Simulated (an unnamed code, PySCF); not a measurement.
For zinc-blende AlN (metastable phase), PBEsol (unnamed code, plane waves, PAW) gives:

* **equilibrium lattice constant a**: 4.378 Å
* **bulk modulus B0**: 200 GPa
* **cohesive energy**: 6.07 eV/atom

**Question.** What does MP2 in PySCF (GTH pseudopotentials with an all-electron, non-relativistic correction, Gaussian basis) give for the same quantities?

**Answer.** 
- lattice constant a: 4.388 Å (goes up by 0.2 %)
- bulk modulus: 205 GPa (increases by 2.5 %)
- cohesive energy: 6.24 eV/atom (grows by 0.17 eV/atom)

Changes are worked out from the printed values. The MP2 values are uncertain by at least 0.02 Å in the lattice constant and 3 % in the bulk modulus (k-mesh and basis extrapolation), so the changes in these two are too small to be resolved. The MP2 cohesive energy is uncertain by at least 0.12 eV/atom, so its rise is barely resolved at best.

Unless a cell is named, each level is at its own relaxed cell (PBEsol 10.49, MP2 10.56 Å³/atom).

The unnamed code's density-functional and Hartree–Fock values are scalar-relativistic unless marked +SOC, with PAW data made under PBE.
